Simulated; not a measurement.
`O=CNCF`, charge 0, multiplicity 1.

Problem. Give a relaxed structure at PBE0-D4/def2-TZVP. (An estimate is asked.)

Solution. Computed: 
Z-matrix (Å, degrees):
```
C
F 1 1.384
N 1 1.414 2 111.2
H 1 1.089 2 108.1 3 119.0
H 1 1.091 2 107.0 3 -120.7
C 3 1.365 1 122.5 2 94.4
H 3 1.006 1 118.9 2 -75.0
O 6 1.203 3 125.0 1 6.0
H 6 1.106 3 112.0 1 -175.3
```
This is one stationary point; other conformers may exist.

Wall time of a run on this molecule: PBE0-D4/def2-TZVP vibrational analysis, 2 min. It ran on 2 threads of AMD EPYC 7B13. Shared host; development build.
